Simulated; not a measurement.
Results of HSE06 (PAW) for fcc Ir.

An unreconstructed slab of the (111) face, at its r²SCAN geometry and not relaxed again under HSE06 (forces up to 0.28 eV/Å remain), has 6 atoms, two equal faces of 6.402 Å² each and an energy of -71619.4084 eV. A bulk cell of 3 atoms with the same orientation and in-plane k mesh has -35810.8024 eV. Energies are extrapolated to zero smearing.

Run with plane-wave cutoff 500 eV, 12×12×1 k mesh (along the axes of the cell as run), Fermi–Dirac smearing 0.1 eV, scalar-relativistic PAW data made under PBE.

Worked out: γ = (E_slab − N E_bulk per atom)/2A = [-71619.4084 − 6 × (-35810.8024/3)]/(2 × 6.402) = 0.1715 eV/Å². With 16.022 J/m² per eV/Å² this is 2.75 J/m², or 1.10 eV per surface cell and face.

Note: exact exchange on metals is sensitive to the k mesh and can open a false gap; the run warned that the count of filled bands differs between k points; the run warned that its SCF threshold was loose for the stress; the run warned that its exchange threshold was loose for the stress.
